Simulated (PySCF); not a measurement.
Two species compared at the same levels of theory.

First species: 1-fluorobutane, C4H9F.
Atom-mapped SMILES: `[CH3:1][CH2:2][CH2:3][CH2:4][F:5]` (hydrogens: H6, H7, H8 on C1; H9, H10 on C2; H11, H12 on C3; H13, H14 on C4)

Structure used (PBE0-D3(BJ)/def2-SVP), in Å, numbered top down from 1:
```xyz
14
C4H9F angstrom
C     -1.950   -0.053   -0.095
C     -0.551   -0.214    0.477
C      0.548    0.155   -0.510
C      1.938    0.050    0.070
F      2.076    0.900    1.144
H     -2.098   -0.688   -0.983
H     -2.138    0.989   -0.402
H     -2.722   -0.325    0.641
H     -0.436    0.413    1.376
H     -0.401   -1.256    0.812
H      0.496   -0.494   -1.402
H      0.395    1.188   -0.870
H      2.703    0.315   -0.680
H      2.142   -0.978    0.421
```

Second species: 2-methoxyethanol, C₃H₈O₂.
Atom-mapped SMILES: `[CH3:1][O:2][CH2:3][CH2:4][OH:5]` (hydrogens: H6, H7, H8 on C1; H9, H10 on C3; H11, H12 on C4; H13 on O5)

Levels: CAM-B3LYP/def2-SVPD for dipole moment, HOMO energy, LUMO energy, HOMO–LUMO gap, static isotropic polarisability and electronic spatial extent ⟨r²⟩ about the centre of nuclear charge; TDDFT CAM-B3LYP/def2-SVPD for lowest singlet excitation; TDA CAM-B3LYP/def2-SVPD for lowest triplet excitation (Tamm–Dancoff); ΔSCF CAM-B3LYP/def2-SVPD for vertical ionisation energy; PBE0-D3(BJ)/def2-SVP for rotational constant A and rotational constant C. Geometries: PBE0-D3(BJ)/def2-SVP. Each structure is a single optimised conformer of the isolated species, non-relativistic unless stated; the electronic structure was computed with PySCF and density fitting.

The conformers computed, where there is a choice (atom-mapped SMILES and torsion angles):
- `[CH3:1][CH2:2][CH2:3][CH2:4][F:5]`: C1–C2–C3–C4 178°, C2–C3–C4–F5 -61°
- `[CH3:1][O:2][CH2:3][CH2:4][OH:5]`: C1–O2–C3–C4 -174°, O2–C3–C4–O5 58°, H–O5–C4–C3 -47°

**Question.** Which has the higher rotational constant A?

**Answer.** The second: 12.897 GHz against 12.568 GHz, a difference of 0.329 GHz.

**Question.** Which of the two has the higher static isotropic polarisability, and by how much?

**Answer.** The first: 52.4 au against 49.4 au, a difference of 3.0 au.

**Question.** Which of the two has the higher vertical ionisation energy, and by how much?

**Answer.** The first: 11.52 eV against 10.25 eV, a difference of 1.27 eV.

**Question.** Which has the higher rotational constant C?

**Answer.** The second: 2.534 GHz against 2.175 GHz, a difference of 0.359 GHz.

**Question.** Which of the two has the higher dipole moment, and by how much?

**Answer.** The second: 2.59 D against 1.84 D, a difference of 0.75 D.

**Question.** Which has the higher T1 energy?

**Answer.** The first: 8.67 eV against 7.17 eV, a difference of 1.50 eV.

**Question.** Which has the higher LUMO energy?

**Answer.** The first: 1.42 eV against 1.28 eV, a difference of 0.14 eV.

**Question.** Which of the two has the higher S1 energy, and by how much?

**Answer.** The first: 8.93 eV against 7.37 eV, a difference of 1.56 eV.

On the first: The principal polarisabilities are 48.2, 49.9 and 59.0 au; their mean is the isotropic value. In atomic units the dipole is 0.72 e·bohr (1 au = 2.5417 D).

On the second: The principal polarisabilities are 44.6, 47.8 and 55.8 au; their mean is the isotropic value. The dipole equals about 8.6 × 10⁻³⁰ C·m (1 D = 3.33564 × 10⁻³⁰ C·m).

Wall time of the runs with 13 to 14 atoms in the input: PBE0-D3(BJ)/def2-SVP geometry optimisation (2 runs), 16 to 20 s each; TDDFT CAM-B3LYP/def2-SVPD (2 runs), 61 s to 2.6 min each. They ran on one thread (processor not recorded). Each time covers all that its run computed.
